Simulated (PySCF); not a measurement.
# One shape, several levels: CH2N (SMILES [H]/[C]=N\[H])

Aim: a comparison of 6 runs (UB3LYP/STO-3G, UM06-2X/STO-3G, UMP2/STO-3G, UCCSDT/STO-3G, UCISD/STO-3G, UCCSD(T)/STO-3G) of CH2N. The job is set up through a Python script.

The calculation is run with PySCF 2.14.0.

2 further runs of the same task are left out: 2 set aside as unsound or not needed.

## 1. The system as given

CH2N has 4 atoms, charge 0, and is taken as a doublet. SMILES: `[H]/[C]=N\[H]`. The N2–H4 distance was set to 1.227 Å, away from the relaxed value.

Bond lengths: C1–N2 1.210 Å, C1–H3 1.081 Å. Angles: N2–C1–H3 137.7°. A long bond or contact: N2–H4 1.227 Å.

## 2. A single-point energy at UB3LYP/STO-3G (run 1)

Input file run.py:

```python
from pyscf import gto, dft

mol = gto.M(
    atom=[
    ('C', (0.532860, -0.257335, 0.654822)),
    ('N', (0.394930, 0.582185, -0.205038)),
    ('H', (0.006270, -1.132145, 1.008852)),
    ('H', (-0.491010, 0.732250, -1.040720)),
],
    max_memory=1860,
    basis='sto-3g',
    verbose=3,
    charge=0,
    spin=1,
)

mf = dft.UKS(mol)
mf.xc = 'b3lyp'
mf.grids.level = 5
mf.conv_tol = 1e-10
mf.kernel()
if not mf.converged:
    mf = mf.newton().run(mf.mo_coeff, mf.mo_occ)

etot = mf.e_tot
print('E(%s) = %.9f' % ('B3LYP', etot))
```

Command:

```
OMP_NUM_THREADS=1 python run.py
```

The log of the run:

```text
converged SCF energy = -92.7039282170033  <S^2> = 0.75786887  2S+1 = 2.0078535
E(B3LYP) = -92.703928217
```

It took 3.3 s on 1 thread of Arm Neoverse V1, shared host; peak memory 0.17 GiB.

## 3. The energy at UM06-2X/STO-3G (run 2)

Input file calc.py:

```python
from pyscf import gto, dft

mol = gto.M(
    atom='''
C    0.532860  -0.257335   0.654822
N    0.394930   0.582185  -0.205038
H    0.006270  -1.132145   1.008852
H   -0.491010   0.732250  -1.040720
''',
    spin=1,
    basis='sto-3g',
    verbose=3,
    charge=0,
    max_memory=1860,
)

ks = dft.UKS(mol)
ks.xc = 'm06-2x'
ks.grids.level = 5
ks.conv_tol = 1e-10
ks.kernel()
if not ks.converged:
    ks = ks.newton().run(ks.mo_coeff, ks.mo_occ)

etot = ks.e_tot
print(f'total energy: {etot:.8f} hartree')
```

Command:

```
OMP_NUM_THREADS=1 python calc.py
```

The log of the run:

```text
WARN: HOMO -0.0640553620554235 >= LUMO -0.0640553620554226

converged SCF energy = -92.6934001899971  <S^2> = 0.76090046  2S+1 = 2.0108709
total energy: -92.69340019 hartree
```

Wall time 4.8 s (1 thread of Arm Neoverse V1, shared host); peak memory 0.19 GiB.

## 4. A single-point energy at UMP2/STO-3G (run 3)

Input file input.py:

```python
from pyscf import gto, scf, mp

system = gto.M(
    atom='''
C    0.532860  -0.257335   0.654822
N    0.394930   0.582185  -0.205038
H    0.006270  -1.132145   1.008852
H   -0.491010   0.732250  -1.040720
''',
    basis='sto-3g',
    max_memory=1860,
    spin=1,
    verbose=3,
)

calc0 = scf.UHF(system)
calc0.conv_tol = 1e-10
calc0.kernel()
if not calc0.converged:
    calc0 = calc0.newton().run(calc0.mo_coeff, calc0.mo_occ)

pt = mp.MP2(calc0, frozen=2).run()
etot = pt.e_tot
print(f'total energy: {etot:.8f} hartree')
```

Command:

```
OMP_NUM_THREADS=1 python input.py
```

The log of the run:

```text
converged SCF energy = -92.1543274536702  <S^2> = 1.0070942  2S+1 = 2.2424043
E(UMP2) = -92.251961030821  E_corr = -0.0976335771507482
E(SCS-UMP2) = -92.2550052466579  E_corr = -0.100677792987716
total energy: -92.25196103 hartree
```

It took 0.8 s on 1 thread of Arm Neoverse V1, shared host; peak memory 0.12 GiB.

Runs 4 to 5 aren't shown in full; the table further down has their settings and results.

## 5. A single-point energy at UCCSD(T)/STO-3G (run 6)

Input file job.py:

```python
from pyscf import gto, scf, cc

mol = gto.M(
    atom='''
C    0.532860  -0.257335   0.654822
N    0.394930   0.582185  -0.205038
H    0.006270  -1.132145   1.008852
H   -0.491010   0.732250  -1.040720
''',
    max_memory=1860,
    verbose=4,
    basis='sto-3g',
    spin=1,
)

mf = scf.UHF(mol)
mf.conv_tol = 1e-10
mf.kernel()
if not mf.converged:
    mf = mf.newton().run(mf.mo_coeff, mf.mo_occ)

mycc = cc.CCSD(mf, frozen=2)
mycc.kernel()
e_t = mycc.ccsd_t()
energy = mycc.e_tot + e_t
print('Final energy', energy)
```

Command:

```
OMP_NUM_THREADS=1 python job.py
```

The log of the run:

```text
PySCF version 2.14.0

[... 108 lines left out ...]
converged SCF energy = -92.1543274536702  <S^2> = 1.0070942  2S+1 = 2.2424043
[... 12 lines left out ...]
Init t2, MP2 energy = -0.0976335581943639
[... 17 lines left out ...]
UCCSD converged
[... 2 lines left out ...]
Final energy -92.30080139074231
```

Run time: 0.82 s. Hardware: 1 thread of Arm Neoverse V1, shared host; peak memory 0.1 GiB.

## 6. The series

```tsv
run	level	integration grid	frozen core orbitals	energy (Eh)	dipole moment (D) of the reference	HOMO energy (eV)	LUMO energy (eV)	wall time
1	UB3LYP/STO-3G	5	–	-92.703928	1.81	-3.03	1.00	3.3 s
2	UM06-2X/STO-3G	5	–	-92.693400	1.86	-4.42	2.45	4.8 s
3	UMP2/STO-3G	–	2	-92.251961	1.81	-7.17	7.43	0.8 s
4	UCCSDT/STO-3G	–	2	-92.301527	1.81	-7.17	7.43	1.5 s
5	UCISD/STO-3G	–	2	-92.286170	1.81	-7.17	7.43	0.76 s
6	UCCSD(T)/STO-3G	–	2	-92.300801	1.81	-7.17	7.43	0.82 s
```

## 7. Results

```
                                                         quantity         value
                                              run 6: total energy  -92.30080 Eh
                      run 6: dipole moment (Hartree–Fock density)        1.81 D
run 6: HOMO energy (Hartree–Fock orbitals) (highest over α and β)      -7.17 eV
 run 6: LUMO energy (Hartree–Fock orbitals) (lowest over α and β)       7.43 eV
               run 6: correlation energy (2 core orbitals frozen)    -146.5 mEh
                                            run 6: (T) correction     -1.77 mEh
                         run 6: ⟨S²⟩ of the reference determinant         1.007
                                             run 6: T1 diagnostic         0.060
```

**Reading.** Totals of different functionals can't be ranked against each other. In runs 1, 2, 3, 4, 5, 6 the basis is minimal, so the values are rough. Spin contamination of the reference: run 3 ⟨S²⟩ = 1.01, run 4 ⟨S²⟩ = 1.01, run 5 ⟨S²⟩ = 1.01, run 6 ⟨S²⟩ = 1.01. All runs together took 12 s, the longest 4.8 s.
